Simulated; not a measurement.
Consider the hydrogenolysis of a C–N bond: `NC=C=CF` + H₂ → `C=C=CF` + NH₃.

Program: an electronic-structure code. Geometries: PBE0-D4/def2-TZVP. ΔE: electronic, gas phase. CBS: MP2 limit from def2 TZ/QZ plus the TZ coupled-cluster correction, frozen cores. This one scheme is used for every species. Functionals use def2-TZVPP. One conformer a species, not always the lowest.

| level | ΔE (kcal/mol) |
| --- | --- |
| CAM-B3LYP-D4 | -14.4 |
| HF/def2-SVP | -17.4 |
| CCSD(T)/def2-TZVPP | -16.3 |
| SCS-MP2/def2-QZVPP | -15.9 |

Task: What does CCSD(T)/CBS give? (Best estimate.)

Result: The calculation gave: -16.3 kcal/mol. The listed levels differ from it by 1.9, -1.1, 0.0, 0.4 kcal/mol.

Largest T1 diagnostic among the species: 0.013.

The D4 term adds +1.3 kcal/mol with B3LYP and +0.7 kcal/mol with PBE0; it sums over pairs of atoms, weighted by their polarisabilities, and B3LYP, whose exchange is more repulsive, gets the larger term. Leaving LDA and LC-ωPBE aside and taking each functional with its dispersion term where it has one, the values, not all of them listed here, spread over 5.1 kcal/mol, from BHLYP-D4 to revPBE-D4. LDA lies +3.2 kcal/mol from PBE without D4. From BLYP to BHLYP (50 % exact exchange), in def2-TZVPP and without D4, ΔE moves by −2.9 kcal/mol.

B3LYP here is the variant with VWN-RPA as its local correlation; programs differ in this.

CCSD(T)/CBS has its own doubt, a few kJ/mol and more with outer-core shells, so smaller differences from it don't rank the levels.

Wall-clock times of runs on species here (2 to 9 atoms): revPBE-D4/def2-TZVPP single point (4 runs), 0.1 to 2.2 s each; PBE-D4/def2-TZVPP single point (4 runs), 0.1 to 2.9 s each; CCSD(T)/def2-QZVPP single point (2 runs), 0.15 to 10 s each; PBE0-D4/def2-TZVP vibrational analysis (4 runs), 0.15 s to 2.3 min each. They ran on 2 threads of AMD EPYC 7R13 or Arm Neoverse V1 (where recorded). Some hosts were shared with other jobs. The program was a development build.
